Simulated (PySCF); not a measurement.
# PO (Phosphorus monoxide) at U-wB97X/cc-pVTZ

Aim: the vertical doublet–quartet gap of PO (Phosphorus monoxide) at U-wB97X/cc-pVTZ, from 2 runs. The job is set up through a Python script.

The results are computed with PySCF 2.14.0.

4 further runs of the same task are left out: 4 set aside as unsound or not needed.

### 1 The molecule

PO: 2 atoms, total charge 0, spin state doublet. SMILES: `O=[P]`. The shape is that of a PBE0-D4/def2-TZVP optimisation.

Bond lengths: O1–P2 1.474 Å.

### 2 A single-point energy at U-wB97X/cc-pVTZ

Contents of calc.py:

```python
from pyscf import gto, dft

mol = gto.M(
    atom='''
O    0.000000   0.000000  -0.009450
P    0.000000   0.000000   1.464540
''',
    spin=1,
    basis='cc-pvtz',
    max_memory=1860,
    verbose=4,
    charge=0,
)

myscf = dft.UKS(mol, xc='wb97x')
myscf.grids.level = 5
myscf.conv_tol = 1e-10
myscf.kernel()
if not myscf.converged:
    myscf = myscf.newton().run(myscf.mo_coeff, myscf.mo_occ)

etot = myscf.e_tot
print(f'total energy: {etot:.8f} hartree')
```

Launch:

```console
$ OMP_NUM_THREADS=1 python calc.py
```

What it wrote:

```text
PySCF version 2.14.0

[INPUT] num. atoms = 2
[INPUT] num. electrons = 23
[INPUT] charge = 0
[INPUT] spin (= nelec alpha-beta = 2S) = 1
[INPUT] symmetry False subgroup None
[INPUT] Mole.unit = angstrom
[INPUT] Symbol           X                Y                Z      unit          X                Y                Z       unit  Magmom
[INPUT]  1 O      0.000000000000   0.000000000000  -0.009450000000 AA    0.000000000000   0.000000000000  -0.017857911877 Bohr   0.0
[INPUT]  2 P      0.000000000000   0.000000000000   1.464540000000 AA    0.000000000000   0.000000000000   2.767579498471 Bohr   0.0

nuclear repulsion = 43.0812049677406
number of shells = 18
number of NR pGTOs = 101
number of NR cGTOs = 64
basis = cc-pvtz
ecp = {}

[... 31 lines left out ...]
[... the frontier-level lines of each cycle are left out ...]
[... 3 lines left out ...]
[... 54 lines left out ...]
converged SCF energy = -416.552233230749  <S^2> = 0.75563387  2S+1 = 2.005626
total energy: -416.55223323 hartree
```

Wall time 9.3 s (1 thread of Arm Neoverse V2, shared host); peak memory 0.31 GiB.

### 3 The quartet

Contents of geometry.xyz:

```xyz
2
OP
O      0.000000     0.000000    -0.009450
P      0.000000     0.000000     1.464540
```

Contents of run.py:

```python
from pyscf import gto, dft

mol = gto.M(
    atom='geometry.xyz',
    basis='cc-pvtz',
    charge=0,
    max_memory=1860,
    verbose=4,
    spin=3,
)

mf = dft.UKS(mol, xc='wb97x')
mf.conv_tol = 1e-10
mf.grids.level = 5
mf.kernel()
if not mf.converged:
    mf = mf.newton().run(mf.mo_coeff, mf.mo_occ)

etot = mf.e_tot
print('E = %.10f Eh' % etot)
```

Launch:

```console
$ OMP_NUM_THREADS=1 python run.py
```

What it wrote:

```text
PySCF version 2.14.0

[INPUT] num. atoms = 2
[INPUT] num. electrons = 23
[INPUT] charge = 0
[INPUT] spin (= nelec alpha-beta = 2S) = 3
[INPUT] symmetry False subgroup None
[INPUT] Mole.unit = angstrom
[INPUT] Symbol           X                Y                Z      unit          X                Y                Z       unit  Magmom
[INPUT]  1 O      0.000000000000   0.000000000000  -0.009450000000 AA    0.000000000000   0.000000000000  -0.017857911877 Bohr   0.0
[INPUT]  2 P      0.000000000000   0.000000000000   1.464540000000 AA    0.000000000000   0.000000000000   2.767579498471 Bohr   0.0

nuclear repulsion = 43.0812049677406
number of shells = 18
number of NR pGTOs = 101
number of NR cGTOs = 64
basis = cc-pvtz
ecp = {}

[... 33 lines left out ...]
WARN: HOMO -0.137791000329067 >= LUMO -0.443655034763163
[... 50 lines left out ...]
converged SCF energy = -416.393009161977  <S^2> = 3.7619347  2S+1 = 4.0059629
E = -416.3930091620 Eh
```

It took 8.7 s on 1 thread of Arm Neoverse V2, shared host; peak memory 0.31 GiB.

### 4 What came out

At U-wB97X/cc-pVTZ:

| quantity | value |
| --- | --- |
| doublet: total energy | -416.55223 Eh |
| doublet: dipole moment | 2.08 D |
| doublet: HOMO energy (highest over α and β) | -8.03 eV |
| doublet: LUMO energy (lowest over α and β) | -0.93 eV |
| doublet: ⟨S²⟩ | 0.756 |
| quartet: total energy | -416.39301 Eh |
| quartet: dipole moment | 1.57 D |
| quartet: HOMO energy (highest over α and β) | -8.62 eV |
| quartet: LUMO energy (lowest over α and β) | -5.39 eV |
| quartet: ⟨S²⟩ | 3.762 |
| vertical energy of the quartet above the doublet | 4.333 eV |

What this shows: At this shape the quartet lies 4.33 eV (418 kJ/mol) above the doublet.
